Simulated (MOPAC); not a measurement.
# C4H8O2 (butyric acid) at MNDO

Aim: the vertical ionisation energy of C4H8O2 (butyric acid) at MNDO, from 2 runs. 

The calculation is run with MOPAC 23.2.5.

4 further runs of the same task are left out: 1 that didn't finish, 3 set aside as unsound or not needed.

## Step 1: The molecule

C4H8O2 has 14 atoms, charge 0, and is taken as a singlet. SMILES: `CCCC(=O)O`. The shape was relaxed beforehand at MNDO. This is one conformer, not always the lowest.

Bond lengths: C1–C2 1.531 Å, C2–C3 1.541 Å, C3–C4 1.530 Å, C4–O5 1.231 Å, C4–O6 1.358 Å, C1–H7 1.108 Å, C1–H8 1.109 Å, C1–H9 1.110 Å, C2–H10 1.116 Å, C2–H11 1.114 Å, C3–H12 1.115 Å, C3–H13 1.114 Å, O6–H14 0.949 Å. Some angles: C1–C2–C3 116.7°, C2–C3–C4 115.5°, C3–C4–O5 126.4°, C3–C4–O6 115.1°, O5–C4–O6 118.5°, C1–C2–H10 108.3°, C1–C2–H11 109.0°, C3–C2–H10 106.9°, C3–C2–H11 109.7°, C2–C1–H7 112.1°.

## Step 2: The harmonic vibrations at MNDO

The input, c4h8o2.mop:

```
MNDO FORCE THERMO(200,600,200) CHARGE=0 AUX(PRECISION=6) THREADS=1
frequencies of C4H8O2

C     -0.853290 1     1.014026 1     1.239916 1
C     -0.613644 1     0.850975 1    -0.263152 1
C     -0.344283 1    -0.579458 1    -0.769086 1
C      0.969163 1    -1.208379 1    -0.298771 1
O      1.098150 1    -2.057841 1     0.582613 1
O      2.078856 1    -0.783862 1    -0.957086 1
H      0.054242 1     0.784890 1     1.833284 1
H     -1.672230 1     0.360087 1     1.601317 1
H     -1.139483 1     2.062486 1     1.464233 1
H     -1.516373 1     1.222188 1    -0.804034 1
H      0.220452 1     1.521595 1    -0.571727 1
H     -0.354683 1    -0.566445 1    -1.883716 1
H     -1.180722 1    -1.249606 1    -0.465011 1
H      2.896102 1    -1.179274 1    -0.679139 1
```

Launch:

```sh
$ mopac c4h8o2.mop
```

c4h8o2.out:

```text
MOPAC v23.2.5
MNDO CALCULATION RESULTS
[...]
           Empirical Formula: C4 H8 O2  =    14 atoms
      MOLECULAR POINT GROUP   :   C1
[...]
 DIPOLE           X         Y         Z       TOTAL
 POINT-CHG.     0.837    -1.705     0.741     2.039
 HYBRID         0.042     0.279    -0.413     0.500
 SUM            0.879    -1.426     0.329     1.707
          GRADIENT NORM =   0.03436
[...]
          ZERO POINT ENERGY      78.820 KCAL/MOL
[...]
 FREQUENCY            39.52         C  1 -- C  2         +21.7% (999.0%)      0.0%
[...]
 FREQUENCY            89.08         C  1 -- C  2         +18.4% (670.7%)      0.0%
[...]
 FREQUENCY          3284.09         C  2 -- H 11         +44.5% ( 66.1%)     97.9%
[...]
 FREQUENCY          3289.00         C  3 -- H 13         +48.3% ( 68.7%)     97.7%
[...]
 FREQUENCY          3345.54         C  1 -- H  7         +36.2% ( 58.2%)     96.7%
[...]
 FREQUENCY          3970.86         O  6 -- H 14         +99.6% (100.0%)     99.9%
[...]
   TEMP. (K)   PARTITION FUNCTION   H.O.F.    ENTHALPY  HEAT CAPACITY ENTROPY
                                   KCAL/MOL   CAL/MOLE    CAL/K/MOL  CAL/K/MOL
 298.00  VIB.     0.7243D+02                  2579.7496    17.1155    17.1673
         ROT.     0.1729D+06                   888.2803     2.9808    26.9471
         INT.     0.1252D+08                  3468.0299    20.0963    44.1144
         TRA.     0.7995D+27                  1480.4672     4.9680    39.3383
         TOT.                     -110.593    4948.4970    25.0644    83.4527
 200.00  VIB.     0.1705D+02                  1191.9458    11.3522    11.5962
         ROT.     0.9505D+05                   596.1613     2.9808    25.7584
[...]
           FORCE CONSTANT IN CARTESIAN COORDINATES (Millidynes/A)
    ATOM   CHEMICAL       X               Y               Z
   NUMBER   SYMBOL  FORCE CONSTANT  FORCE CONSTANT  FORCE CONSTANT
      1       C        9.003454        9.088211        9.090665
      2       C        9.246719        8.772715        9.081057
      3       C        9.016638        9.030016        8.951799
      4       C       10.515443       13.729010       11.122838
      5       O        7.208266       11.100072        1.503304
      6       O        4.336995        5.136859       11.860099
      7       H        1.550211        1.439094        4.575406
      8       H        1.542297        2.247735        3.762953
      9       H        1.425131        5.354762        0.751522
     10       H        1.358140        1.994566        4.151066
[...]
 * JOB ENDED NORMALLY *
[...]
```

It took 0.36 s on 1 thread of Arm Neoverse N1, shared host.

## Step 3: The doublet cation: a single-point energy at MNDO

The input, c4h8o2.mop:

```
1SCF DISP DOUBLET CHARGE=1 UHF MNDO THREADS=1 AUX(PRECISION=6)
job C4H8O2

C -0.853290 1 1.014026 1 1.239916 1
C -0.613644 1 0.850975 1 -0.263152 1
C -0.344283 1 -0.579458 1 -0.769086 1
C 0.969163 1 -1.208379 1 -0.298771 1
O 1.098150 1 -2.057841 1 0.582613 1
O 2.078856 1 -0.783862 1 -0.957086 1
H 0.054242 1 0.784890 1 1.833284 1
H -1.672230 1 0.360087 1 1.601317 1
H -1.139483 1 2.062486 1 1.464233 1
H -1.516373 1 1.222188 1 -0.804034 1
H 0.220452 1 1.521595 1 -0.571727 1
H -0.354683 1 -0.566445 1 -1.883716 1
H -1.180722 1 -1.249606 1 -0.465011 1
H 2.896102 1 -1.179274 1 -0.679139 1
```

Launch:

```sh
$ mopac c4h8o2.mop
```

c4h8o2.out, cut to the lines that bear on the results:

```text
MOPAC v23.2.5
MNDO CALCULATION RESULTS
[...]
           Empirical Formula: C4 H8 O2  =    14 atoms
      MOLECULAR POINT GROUP   :   C1
[...]
     SCF FIELD WAS ACHIEVED
[...]
                              SUM =        132.49848 KCAL/MOL = FINAL HEAT OF FORMATION
          TOTAL ENERGY            =      -1260.12623 EV
          ELECTRONIC ENERGY       =      -4471.91391 EV
          CORE-CORE REPULSION     =       3211.78768 EV
          COSMO AREA              =        130.53 SQUARE ANGSTROMS
          COSMO VOLUME            =        119.25 CUBIC ANGSTROMS
          IONIZATION POTENTIAL    =         16.919935 EV
          ALPHA SOMO LUMO (EV)    =        -16.920 -7.020
          BETA  SOMO LUMO (EV)    =        -16.922 -9.574
          NO. OF ALPHA ELECTRONS  =         18
          NO. OF BETA  ELECTRONS  =         17
          MOLECULAR WEIGHT        =         88.1060         POINT GROUP:  C1
[...]
                             CARTESIAN COORDINATES
   1    C       -0.853290000     1.014026000     1.239916000
[...]
              NET ATOMIC CHARGES AND DIPOLE CONTRIBUTIONS
  ATOM NO.   TYPE          CHARGE      No. of ELECS.   s-Pop       p-Pop
    1          C           0.004940        3.9951     1.22237     2.77269
    2          C          -0.037437        4.0374     1.22396     2.81348
    3          C           0.016285        3.9837     1.22904     2.75467
    4          C           0.373969        3.6260     1.27704     2.34899
    5          O           0.146422        5.8536     1.89267     3.96091
    6          O          -0.133029        6.1330     1.81246     4.32057
    7          H          -0.006293        1.0063     1.00629
    8          H           0.019543        0.9805     0.98046
    9          H           0.048206        0.9518     0.95179
   10          H           0.072189        0.9278     0.92781
   11          H           0.043138        0.9569     0.95686
   12          H           0.102513        0.8975     0.89749
[...]
 DIPOLE           X         Y         Z       TOTAL
 POINT-CHG.     1.404    -2.085    -1.089     2.739
 HYBRID         0.764    -0.598     0.173     0.985
 SUM            2.168    -2.683    -0.916     3.569
[...]
                    (S**2)  =    0.758528
[...]
 * JOB ENDED NORMALLY *
[...]
```

Wall time 0.08 s (1 thread of Arm Neoverse N1, shared host).

## Step 4: Summary of results

At MNDO:

| quantity | value |
| --- | --- |
| run 2, MNDO: heat of formation | -110.6 kcal/mol |
| run 2, MNDO: lowest harmonic wavenumber | 40 cm⁻¹ |
| run 2, MNDO: highest harmonic wavenumber | 3971 cm⁻¹ |
| run 2, MNDO: zero-point energy | 329.8 kJ/mol |
| doublet cation: total energy | -46.30878 Eh |
| doublet cation: HOMO energy (over α and β) | -16.92 eV |
| doublet cation: LUMO energy (over α and β) | -9.57 eV |
| doublet cation: heat of formation | 132.5 kcal/mol |
| doublet cation: ⟨S²⟩ | 0.759 |
| vertical ionisation energy (to the doublet cation) | 10.541 eV |

In words: The vertical ionisation energy comes to 10.54 eV (243 kcal/mol). All 36 modes (run 2, MNDO) are real, so the shape is a minimum at this level.
